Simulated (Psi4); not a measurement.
# C3N (cyanoethynyl radical): UHF/cc-pVQZ-DK (sfX2C, density fitting, sweep point 3)

Aim: the vertical doublet–quartet gap of C3N (cyanoethynyl radical) at UHF/cc-pVQZ-DK (sfX2C, density fitting, sweep point 3), from 2 runs. 

Program for the calculation: Psi4 1.11.

## Step 1: The molecule

The species is C3N (4 atoms), meant as a doublet with charge 0. As SMILES, `[C]#CC#N`. Geometry: relaxed at GFN2-xTB.

Bond lengths: C1–C2 1.205 Å, C2–C3 1.367 Å, C3–N4 1.145 Å. Angles: C1–C2–C3 179.9°, C2–C3–N4 180.0°.

## Step 2: The energy at UHF/cc-pVQZ-DK (sfX2C, density fitting, sweep point 3)

File input.inp:

```
memory 1.6 GB

molecule mol {
  0 2
  C      1.68246096    -1.47555485     2.74267291
  C      0.59993135    -0.52526827     0.97978520
  C     -0.62714341     0.54934338    -1.02247411
  N     -1.65524891     1.45147974    -2.69998400
  units bohr
  symmetry c1
}

set {
  basis cc-pVQZ-DK
  reference uhf
  puream true
  scf_type df
  maxiter 150
  relativistic x2c
}

e_tot, wfn = energy("hf", return_wfn=True)
print_variables()
```

The run is started by

```console
$ psi4 input.inp input.out -n 1
```

input.out:

```text
Psi4 1.11 release

Relativistic analytic gradients are not implemented yet, re-routing to finite differences.

   => Loading Basis Set <=

    Name: CC-PVQZ-DK
    Role: ORBITAL
    Keyword: BASIS

         ---------------------------------------------------------
                                   SCF
                              UHF Reference
                        1 Threads,   1525 MiB Core
         ---------------------------------------------------------

  ==> Geometry <==

    Molecular point group: c1
    Full point group: C1

    Geometry (in Bohr), charge = 0, multiplicity = 2:

       Center              X                  Y                   Z               Mass
    ------------   -----------------  -----------------  -----------------  -----------------
         C            1.748768607050    -1.533699701952     2.850831615649    12.000000000000
         C            0.666238997050    -0.583413121952     1.087943905649    12.000000000000
         C           -0.560835762950     0.491198528048    -0.914315404351    12.000000000000
         N           -1.588941262950     1.393334888048    -2.591825294351    14.003074004430

  Running in c1 symmetry.

  Rotational constants: A = 1620911.72630  B =      0.16751  C =      0.16751 [cm^-1]
  Rotational constants: A = 48593711062.86378  B =   5021.90771  C =   5021.90725 [MHz]
  Nuclear repulsion =   71.393833710623980

  Charge       = 0
  Multiplicity = 2
  Electrons    = 25
  Nalpha       = 13
  Nbeta        = 12

  ==> Algorithm <==

  SCF Algorithm Type is DF.
  DIIS enabled.
  MOM disabled.
  Fractional occupation disabled.
  Guess Type is SAD.
  Energy threshold   = 1.00e-06
  Density threshold  = 1.00e-06
  Integral threshold = 1.00e-12

  ==> Primary Basis <==

  Basis Set: CC-PVQZ-DK
    Blend: CC-PVQZ-DK
    Number of shells: 60
    Number of basis functions: 220
    Number of Cartesian functions: 280
    Spherical Harmonics?: true
    Max angular momentum: 4

   => Loading Basis Set <=

    Name: (CC-PVQZ-DK AUX)
    Role: JKFIT
    Keyword: DF_BASIS_SCF

   => Loading Basis Set <=

    Name: (CC-PVQZ-DK AUX)
    Role: DECON
    Keyword: BASIS_RELATIVISTIC

  ==> Integral Setup <==

  DFHelper Memory: AOs need 0.117 GiB; user supplied 1.118 GiB.
  SCF_SUBTYPE=INCORE selected. In-core MEM_DF algorithm will be used.
  Using in-core AOs.

  ==> MemDFJK: Density-Fitted J/K Matrices <==

    J tasked:                   Yes
    K tasked:                   Yes
    wK tasked:                   No
    Memory [MiB]:              1144
    Algorithm:                 Core
    Schwarz Cutoff:           1E-12
    Mask sparsity (%):       2.4711
    Fitting Condition:        1E-10

   => Auxiliary Basis Set <=

  Basis Set: (CC-PVQZ-DK AUX)
    Blend: DEF2-UNIVERSAL-JKFIT
    Number of shells: 100
    Number of basis functions: 302
    Number of Cartesian functions: 360
    Spherical Harmonics?: true
    Max angular momentum: 4

 OEINTS: Using relativistic (X2C) overlap, kinetic, and potential integrals.
         ------------------------------------------------------------
         Spin-Free X2C Integrals at the One-Electron Level (SFX2C-1e)
         ------------------------------------------------------------

  ==> X2C Options <==

    Computational Basis: CC-PVQZ-DK
    X2C Basis: (CC-PVQZ-DK AUX)
    The X2C Hamiltonian will be computed in the X2C Basis

    Comparing only 220 out of 272 elements of H_Dirac

    The 1-norm of |H_X2C - H_Dirac| is: 52.024455008190

    WARNING: The X2C and Dirac Hamiltonians have substatially different eigenvalues!
             This is probably caused by the recontraction of the basis set.

  Minimum eigenvalue in the overlap matrix is 3.2838942498E-05.
  Reciprocal condition number of the overlap matrix is 5.0719054899E-06.
    Using symmetric orthogonalization.

  ==> Pre-Iterations <==

  SCF Guess: Superposition of Atomic Densities via on-the-fly atomic UHF (no occupation information).

   -------------------------
    Irrep   Nso     Nmo
   -------------------------
     A        220     220
   -------------------------
    Total     220     220
   -------------------------

  ==> Iterations <==

                           Total Energy        Delta E     RMS |[F,P]|

   @DF-UHF iter SAD:  -166.68334766974328   -1.66683e+02   0.00000e+00
   @DF-UHF iter   1:  -167.89972651067546   -1.21638e+00   2.02504e-03 DIIS/ADIIS
   @DF-UHF iter   2:  -167.95276109944612   -5.30346e-02   1.52144e-03 DIIS/ADIIS
   @DF-UHF iter   3:  -168.00266149688665   -4.99004e-02   2.25374e-04 DIIS/ADIIS
   @DF-UHF iter   4:  -168.00577884244521   -3.11735e-03   1.42316e-04 DIIS/ADIIS
   @DF-UHF iter   5:  -168.00743838686091   -1.65954e-03   1.18516e-04 DIIS/ADIIS
   @DF-UHF iter   6:  -168.00886974942873   -1.43136e-03   1.10694e-04 DIIS/ADIIS
   @DF-UHF iter   7:  -168.01161355056837   -2.74380e-03   1.06663e-04 DIIS/ADIIS
   @DF-UHF iter   8:  -168.01796861145317   -6.35506e-03   8.71758e-05 DIIS
   @DF-UHF iter   9:  -168.02023357451017   -2.26496e-03   7.70926e-05 DIIS
   @DF-UHF iter  10:  -168.02202217613419   -1.78860e-03   6.51375e-05 DIIS
   @DF-UHF iter  11:  -168.02337449014823   -1.35231e-03   6.98376e-05 DIIS
   @DF-UHF iter  12:  -168.02420821829412   -8.33728e-04   2.70507e-05 DIIS
   @DF-UHF iter  13:  -168.02449594459551   -2.87726e-04   7.29828e-06 DIIS
   @DF-UHF iter  14:  -168.02450779022195   -1.18456e-05   4.91980e-06 DIIS
   @DF-UHF iter  15:  -168.02451445880411   -6.66858e-06   1.23624e-06 DIIS
   @DF-UHF iter  16:  -168.02451474527271   -2.86469e-07   8.28481e-07 DIIS
  Energy and wave function converged.

  ==> Post-Iterations <==

   @Spin Contamination Metric:   7.973281100E-01
   @S^2 Expected:                7.500000000E-01
   @S^2 Observed:                1.547328110E+00
   @S   Expected:                5.000000000E-01
   @S   Observed:                5.000000000E-01

    Orbital Energies [Eh]
    ---------------------

    Alpha Occupied:

       1A    -15.597439     2A    -11.355436     3A    -11.317887
       4A    -11.295398     5A     -1.242148     6A     -1.119957
       7A     -0.914117     8A     -0.668975     9A     -0.572935
      10A     -0.556709    11A     -0.556709    12A     -0.466740
      13A     -0.466740

    Alpha Virtual:

      14A      0.091482    15A      0.091482    16A      0.152134
      17A      0.171896    18A      0.241679    19A      0.263387
      20A      0.263387    21A      0.304337    22A      0.304337
      23A      0.360945    24A      0.368717    25A      0.368717
      26A      0.415630    27A      0.455181    28A      0.455182
      29A      0.500241    30A      0.500241    31A      0.509993
      32A      0.611695    33A      0.615521    34A      0.615521
      35A      0.630984    36A      0.630986    37A      0.680569
      38A      0.717540    39A      0.778550    40A      0.812892
      41A      0.812894    42A      0.864255    43A      0.864255
      44A      0.990653    45A      1.065270    46A      1.065270
      47A      1.128958    48A      1.185943    49A      1.185943
      50A      1.217596    51A      1.217597    52A      1.264918
      53A      1.315944    54A      1.363320    55A      1.363320
      56A      1.408530    57A      1.408531    58A      1.489927
      59A      1.683218    60A      1.684448    61A      1.684476
      62A      1.699440    63A      1.699440    64A      1.818862
      65A      1.818870    66A      1.819147    67A      1.862418
      68A      1.862418    69A      1.866458    70A      1.866458
      71A      1.885303    72A      1.885303    73A      1.960201
      74A      2.045279    75A      2.045279    76A      2.071245
      77A      2.071247    78A      2.128724    79A      2.189784
      80A      2.189785    81A      2.204527    82A      2.204527
      83A      2.205705    84A      2.205705    85A      2.266454
      86A      2.409280    87A      2.409281    88A      2.501667
      89A      2.538760    90A      2.538760    91A      2.715772
      92A      2.748911    93A      2.760356    94A      2.760357
      95A      2.829712    96A      2.829714    97A      2.853197
      98A      2.853197    99A      3.072530   100A      3.072530
     101A      3.158838   102A      3.263735   103A      3.263735
     104A      3.414200   105A      3.414201   106A      3.433083
     107A      3.569979   108A      3.593078   109A      3.593112
     110A      3.709285   111A      3.843518   112A      3.843518
     113A      3.925745   114A      4.035846   115A      4.035847
     116A      4.556182   117A      4.698861   118A      4.698861
     119A      4.724236   120A      4.724246   121A      4.867725
     122A      4.887589   123A      4.887589   124A      5.074404
     125A      5.074404   126A      5.101536   127A      5.315614
     128A      5.315614   129A      5.328624   130A      5.328624
     131A      5.385988   132A      5.385988   133A      5.448469
     134A      5.454186   135A      5.454262   136A      5.557293
     137A      5.557298   138A      5.577323   139A      5.577323
     140A      5.782716   141A      5.789506   142A      5.789510
     143A      5.919024   144A      5.919027   145A      6.111183
     146A      6.111183   147A      6.126079   148A      6.126079
     149A      6.162671   150A      6.162671   151A      6.165073
     152A      6.165077   153A      6.169377   154A      6.169377
     155A      6.208635   156A      6.297651   157A      6.297651
     158A      6.331200   159A      6.331200   160A      6.377337
     161A      6.377338   162A      6.432087   163A      6.432087
     164A      6.472117   165A      6.472117   166A      6.602206
     167A      6.757179   168A      6.757179   169A      6.856316
     170A      6.856325   171A      7.037301   172A      7.154935
     173A      7.204965   174A      7.204965   175A      7.238709
     176A      7.238715   177A      7.258366   178A      7.258366
     179A      7.460116   180A      7.622263   181A      7.622264
     182A      7.779176   183A      7.779176   184A      7.893520
     185A      7.970138   186A      7.970139   187A      8.223994
     188A      8.223994   189A      8.354136   190A      8.649377
     191A      8.735449   192A      8.735457   193A      8.877015
     194A      8.877017   195A      8.939462   196A      8.939462
     197A      8.968283   198A      8.968283   199A      9.213590
     200A      9.387271   201A      9.458214   202A      9.458214
     203A      9.596026   204A      9.596028   205A     10.122315
     206A     10.122315   207A     10.291549   208A     10.375029
     209A     10.375031   210A     11.193468   211A     11.350459
     212A     11.350465   213A     12.632377   214A     12.849427
     215A     12.849441   216A     13.425541   217A     22.821840
     218A     24.729709   219A     25.996662   220A     32.917535

    Beta Occupied:

       1A    -15.623275     2A    -11.316707     3A    -11.298153
       4A    -11.293663     5A     -1.282820     6A     -1.100830
       7A     -0.870757     8A     -0.615414     9A     -0.578708
      10A     -0.578708    11A     -0.457348    12A     -0.457348

    Beta Virtual:

      13A     -0.007848    14A      0.117750    15A      0.117750
      16A      0.170954    17A      0.206457    18A      0.243473
      19A      0.252285    20A      0.252285    21A      0.330187
      22A      0.330187    23A      0.362632    24A      0.398780
      25A      0.398780    26A      0.426934    27A      0.455257
      28A      0.455258    29A      0.501616    30A      0.501616
      31A      0.519129    32A      0.613052    33A      0.613053
      34A      0.638046    35A      0.644968    36A      0.644968
      37A      0.705323    38A      0.740600    39A      0.820724
      40A      0.838944    41A      0.838946    42A      0.856489
      43A      0.856489    44A      0.995549    45A      1.087492
      46A      1.087493    47A      1.120845    48A      1.166477
      49A      1.166477    50A      1.202663    51A      1.202664
      52A      1.272011    53A      1.329301    54A      1.358866
      55A      1.358867    56A      1.453636    57A      1.453637
      58A      1.498566    59A      1.668120    60A      1.668120
      61A      1.689974    62A      1.699691    63A      1.699691
      64A      1.824271    65A      1.824272    66A      1.863416
      67A      1.863416    68A      1.890436    69A      1.892669
      70A      1.892669    71A      1.909354    72A      1.909354
      73A      1.966613    74A      2.079836    75A      2.079836
      76A      2.104575    77A      2.104578    78A      2.152892
      79A      2.206784    80A      2.206784    81A      2.228838
      82A      2.228839    83A      2.245746    84A      2.245746
      85A      2.318683    86A      2.420741    87A      2.420741
      88A      2.512311    89A      2.529263    90A      2.529263
      91A      2.714799    92A      2.736770    93A      2.736771
      94A      2.764752    95A      2.822914    96A      2.822918
      97A      2.830406    98A      2.830406    99A      3.063553
     100A      3.063553   101A      3.153179   102A      3.227691
     103A      3.227691   104A      3.414382   105A      3.414382
     106A      3.444303   107A      3.557549   108A      3.616273
     109A      3.616287   110A      3.722306   111A      3.832190
     112A      3.832190   113A      3.939790   114A      4.035021
     115A      4.035023   116A      4.564363   117A      4.703473
     118A      4.703473   119A      4.717232   120A      4.717241
     121A      4.876555   122A      4.890248   123A      4.890248
     124A      5.091332   125A      5.091332   126A      5.092218
     127A      5.327805   128A      5.327805   129A      5.332390
     130A      5.332390   131A      5.389481   132A      5.389481
     133A      5.456764   134A      5.457022   135A      5.458559
     136A      5.572057   137A      5.572062   138A      5.584622
     139A      5.584622   140A      5.786896   141A      5.786973
     142A      5.787187   143A      5.939656   144A      5.939659
     145A      6.117925   146A      6.117925   147A      6.129929
     148A      6.129929   149A      6.187965   150A      6.187965
     151A      6.209486   152A      6.209486   153A      6.213395
     154A      6.213398   155A      6.263947   156A      6.311164
     157A      6.311164   158A      6.341503   159A      6.341503
     160A      6.383103   161A      6.383104   162A      6.434204
     163A      6.434204   164A      6.467618   165A      6.467618
     166A      6.610738   167A      6.784035   168A      6.784035
     169A      6.871289   170A      6.871299   171A      7.045226
     172A      7.166860   173A      7.198972   174A      7.198972
     175A      7.233866   176A      7.233874   177A      7.240994
     178A      7.240994   179A      7.478552   180A      7.651118
     181A      7.651118   182A      7.769179   183A      7.769179
     184A      7.906593   185A      7.973382   186A      7.973384
     187A      8.228912   188A      8.228912   189A      8.365936
     190A      8.660264   191A      8.708275   192A      8.708291
     193A      8.868626   194A      8.868628   195A      8.908317
     196A      8.908317   197A      8.951794   198A      8.951794
     199A      9.207022   200A      9.377483   201A      9.434872
     202A      9.434872   203A      9.594724   204A      9.594726
     205A     10.101447   206A     10.101447   207A     10.294563
     208A     10.369947   209A     10.369950   210A     11.195984
     211A     11.347437   212A     11.347444   213A     12.633492
     214A     12.843300   215A     12.843314   216A     13.424043
     217A     22.841871   218A     24.742210   219A     26.000341
     220A     32.902635

    Final Occupation by Irrep:
              A
    DOCC [    12 ]
    SOCC [     1 ]
    NA   [    13 ]
    NB   [    12 ]

  @DF-UHF Final Energy:  -168.02451474527271

   => Energetics <=

    Nuclear Repulsion Energy =             71.3938337106239800
    One-Electron Energy =                -367.2312528629045119
    Two-Electron Energy =                 127.8129044070078209
    Total Energy =                       -168.0245147452727110

  UHF NO Occupations:
  HONO-2 :   11  A 1.8205223
  HONO-1 :   12  A 1.8205217
  HONO-0 :   13  A 1.0000000
  LUNO+0 :   14  A 0.1794783
  LUNO+1 :   15  A 0.1794777
  LUNO+2 :   16  A 0.0330128
  LUNO+3 :   17  A 0.0330127

Computation Completed

Properties will be evaluated at   0.000000,   0.000000,   0.000000 [a0]

Properties computed using the SCF density matrix

 Multipole Moments:

 ------------------------------------------------------------------------------------
     Multipole            Electronic (a.u.)      Nuclear  (a.u.)        Total (a.u.)
 ------------------------------------------------------------------------------------

 L = 1.  Multiply by 2.5417464519 to convert [e a0] to [Debye]
 Dipole X            :          0.5662805            0.0024422            0.5687227
 Dipole Y            :         -0.4967277           -0.0021416           -0.4988693
 Dipole Z            :          0.9235789            0.0039836            0.9275625
 Magnitude           :                                                    1.1969496

 ------------------------------------------------------------------------------------

	total time  =          5 seconds =       0.08 minutes

  Variable Map:
  ----------------------------------------------------------------------------
  "CURRENT ENERGY"           =>    -168.024514745273
  "CURRENT REFERENCE ENERGY" =>    -168.024514745273
  "DD SOLVATION ENERGY"      =>       0.000000000000
  "HF KINETIC ENERGY"        =>     168.227290768892
  "HF POTENTIAL ENERGY"      =>    -336.251805514165
  "HF TOTAL ENERGY"          =>    -168.024514745273
  "HF VIRIAL RATIO"          =>       1.998794630629
  "NUCLEAR REPULSION ENERGY" =>      71.393833710624
  "ONE-ELECTRON ENERGY"      =>    -367.231252862905
  "PCM POLARIZATION ENERGY"  =>       0.000000000000
  "PE ENERGY"                =>       0.000000000000
  "SCF ITERATION ENERGY"     =>    -168.024514745273
  "SCF ITERATIONS"           =>      16.000000000000
  "SCF TOTAL ENERGY"         =>    -168.024514745273
  "TWO-ELECTRON ENERGY"      =>     127.812904407008

  Array Variable Map:
  ----------------------------------------------------------------------------
  "CURRENT DIPOLE"           =>       0.568722686164 ... 0.927562540030 1 by 3
  "SCF DIPOLE"               =>       0.568722686164 ... 0.927562540030 1 by 3
  "SCF TOTAL ENERGIES"       =>    -166.683347669743 ... -168.024514745273 1 by 17

    Psi4 run time: 0:00:04.43
```

It took 5.7 s on 1 thread of AMD EPYC 7B13 (Zen 3), shared host; peak memory 0.34 GiB.

(Continued in part 2 of 2.)
